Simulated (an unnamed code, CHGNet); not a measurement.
**How the equilibrium volume per atom of graphite moves with the method**

No measured value is used here.

```tsv
level (code)	value (Å³/atom)
CHGNet-r²SCAN	9.28
LDA (unnamed code)	8.61
PBE (unnamed code)	11.53
revPBE (unnamed code)	14.85
PBE-D3(BJ) (unnamed code)	8.87
PBE-D4 (unnamed code)	8.73
PBEsol-D3(BJ) (unnamed code)	8.61
r²SCAN-D4 (unnamed code)	8.80
r²SCAN+rVV10 (unnamed code)	8.72
HSE06-D3(BJ) (unnamed code)	8.73
PBE0-D4 (unnamed code)	8.51
```

LDA: LDA has no dispersion term either, though it tends to give short spacings of layers, chains or molecules. PBE, revPBE: the volume lies far above those of the levels with a dispersion term, where the minimum is shallow. The revPBE value is rough: it comes from a fit to a nearly flat energy curve, and the directly relaxed cell is a few per cent smaller. PBE, revPBE: the cell comes from a level without a dispersion term, which matters for the spacing of layers, chains or molecules. HSE06-D3(BJ), PBE0-D4: exact exchange on metals is sensitive to the k mesh and can open a false gap. HSE06-D3(BJ), PBE0-D4: the run warned that the count of filled bands differs between k points. Cutoffs and k meshes differ between the levels. The unnamed code's density-functional and Hartree–Fock values are scalar-relativistic unless marked +SOC, with PAW data made under PBE.

Machine-learned potentials (CHGNet-r²SCAN) are trained on DFT data: a solid inside that data is no test of them.

The unnamed code is a first-principles code.
